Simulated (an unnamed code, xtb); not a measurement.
Two isomers of C4H7FS

Structure X: `F[C@@H]1CCSC1`, a singlet. Structure Y: `CC(=S)[C@H](C)F`, a singlet. Both are isolated molecules in the gas phase, relaxed with B3LYP-D3(BJ)/def2-SVP; the shapes shown needn't be the lowest conformers.

X (Å):

```xyz
13

C     0.0155   -0.2410    0.2705
C    -0.8996    0.7733    0.9407
C    -0.7756    2.0579    0.1233
C     1.3596    0.4385    0.0244
F    -0.5447   -0.5999   -0.9515
S     1.0221    2.2346   -0.2556
H     0.1339   -1.1660    0.8607
H    -1.9352    0.4004    0.9785
H    -0.5520    0.9391    1.9735
H    -1.3428    1.9782   -0.8154
H    -1.1130    2.9484    0.6711
H     1.8479   -0.0060   -0.8541
H     2.0203    0.3203    0.8962
```

Y (Å):

```json
{"atom": "C", "x (Å)": "-0.9660", "y (Å)": "-0.5209", "z (Å)": "2.0135"}
{"atom": "C", "x (Å)": "0.4395", "y (Å)": "-0.0509", "z (Å)": "1.8056"}
{"atom": "C", "x (Å)": "0.8445", "y (Å)": "0.1994", "z (Å)": "0.3617"}
{"atom": "C", "x (Å)": "0.9617", "y (Å)": "1.6843", "z (Å)": "0.0441"}
{"atom": "F", "x (Å)": "-0.0921", "y (Å)": "-0.3661", "z (Å)": "-0.5008"}
{"atom": "S", "x (Å)": "1.5030", "y (Å)": "0.2216", "z (Å)": "3.0120"}
{"atom": "H", "x (Å)": "-1.1909", "y (Å)": "-0.6302", "z (Å)": "3.0809"}
{"atom": "H", "x (Å)": "-1.6754", "y (Å)": "0.1834", "z (Å)": "1.5451"}
{"atom": "H", "x (Å)": "-1.1165", "y (Å)": "-1.4809", "z (Å)": "1.4912"}
{"atom": "H", "x (Å)": "1.8077", "y (Å)": "-0.3054", "z (Å)": "0.1771"}
{"atom": "H", "x (Å)": "1.2208", "y (Å)": "1.8148", "z (Å)": "-1.0168"}
{"atom": "H", "x (Å)": "1.7412", "y (Å)": "2.1382", "z (Å)": "0.6704"}
{"atom": "H", "x (Å)": "0.0056", "y (Å)": "2.1941", "z (Å)": "0.2392"}
```

Q: Estimate E(Y) − E(X) at the level CCSD(T)/def2-SVP + ΔMP2/def2-TZVPP.

A: Calculated at CCSD(T)/def2-SVP + ΔMP2/def2-TZVPP: E(Y) − E(X) = +12.0 kcal/mol, so structure X lies lower.

Level by level:

| level | geometry | E(Y) − E(X) (kcal/mol) | departure from the last row (kcal/mol) | job, with rough time for the two |
| --- | --- | --- | --- | --- |
| GFN2-xTB | GFN2-xTB | +15.9 | +3.9 | optimisation |
| HF/STO-3G | GFN2-xTB | +46.4 | +34.4 | single point, 0.36 s |
| r2SCAN-D4/def2-SVP | GFN2-xTB | +9.4 | −2.5 | single point, 4.3 s |
| B3LYP-D3(BJ)/def2-SVP | B3LYP-D3(BJ)/def2-SVP | +8.9 | −3.0 | optimisation, 34 s |
| HF/def2-SVP | B3LYP-D3(BJ)/def2-SVP | +9.2 | −2.7 | part of the CCSD(T) run |
| MP2/def2-SVP | B3LYP-D3(BJ)/def2-SVP | +9.2 | −2.8 | part of the CCSD(T) run |
| CCSD(T)/def2-SVP | B3LYP-D3(BJ)/def2-SVP | +7.9 | −4.0 | single point |
| CCSD(T)/def2-SVP + ΔMP2/def2-TZVPP | B3LYP-D3(BJ)/def2-SVP | +12.0 |  | single point, 55 s |

As drawn, Y has 1 C=S in place of 2 C–S. Structure X has a 5-membered ring, Y no ring.

None of the levels shown reverses the order. The largest departure from CCSD(T)/def2-SVP + ΔMP2/def2-TZVPP is that of HF/STO-3G, 34.4 kcal/mol. The last row adds to CCSD(T) the change of the MP2 difference between the two basis sets, here +4.0 kcal/mol, a large step that makes the value less sure.

With thermal terms from frequencies at re-optimised GFN2-xTB minima (ideal gas, soft modes damped towards free rotors, one conformer each, 298.15 K, 1 atm): the zero-point term adds −1.8 kcal/mol; ΔH is +11.2 and ΔG +9.1 kcal/mol.

The correlated steps freeze 10 core orbitals. Programs: unnamed code, xtb 6.7.1; the last row on 2 threads of Arm Neoverse V2 on a shared host.
